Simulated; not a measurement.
Relaxation of C₂H₂FNO (7 atoms, charge 0, multiplicity 1), to a largest force component of 0.02 eV/Å in at most 50 steps.

All numbers below come from RKS PBE-D4/def2-SVP.

```xyz
7
Properties=species:S:1:pos:R:3
O -0.506 -2.304 -0.647
C -0.409 -1.352 0.069
N -0.269 -0.449 0.788
C 0.319 0.750 0.113
F -0.688 1.154 -0.793
H -0.936 -0.541 -0.433
H 0.427 1.548 0.843
```

Question: Where does it end, and by what steps?

Answer: The forces met the threshold. After 19 steps the energy has fallen by 6.824 eV; H6 moved furthest, 1.30 Å. The start is strongly strained (largest force component 9 eV/Å).

| step | energy less start (eV) | largest force component (eV/Å) | accepted |
| --- | --- | --- | --- |
| 0 | 0.0000 | 9.374 | yes |
| 1 | -1.7334 | 4.437 | yes |
| 2 | -2.9603 | 4.517 | yes |
| 3 | -4.3170 | 5.111 | yes |
| 4 | -5.5720 | 3.130 | yes |
| 5 | -6.1030 | 4.005 | yes |
| 6 | -6.6265 | 2.205 | yes |
| 7 | -6.7575 | 0.852 | yes |
| 8 | -6.7774 | 0.954 | yes |
| 9 | -6.7993 | 0.586 | yes |
| 10 | -6.8099 | 0.286 | yes |
| 11 | -6.8170 | 0.156 | yes |
| 12 | -6.8194 | 0.113 | yes |
| 13 | -6.8220 | 0.098 | yes |
| 14 | -6.8225 | 0.269 | yes |
| 15 | -6.8236 | 0.112 | yes |
| 16 | -6.8239 | 0.031 | yes |
| 17 | -6.8236 | 0.084 | no |
| 18 | -6.8240 | 0.023 | yes |
| 19 | -6.8240 | 0.011 | yes |

```xyz
7
Properties=species:S:1:pos:R:3
O -0.135 -2.142 -0.708
C -0.769 -1.296 -0.117
N -0.209 -0.255 0.635
C 0.190 0.871 0.250
F 0.110 1.313 -1.018
H -1.894 -1.312 -0.020
H 0.645 1.628 0.917
```

Time of the run: 85 s on 1 thread of Intel(R) Xeon(R) Platinum 8259CL CPU @ 2.50GHz (Skylake/Cascade Lake) (shared host), peak memory 0.16 GiB.
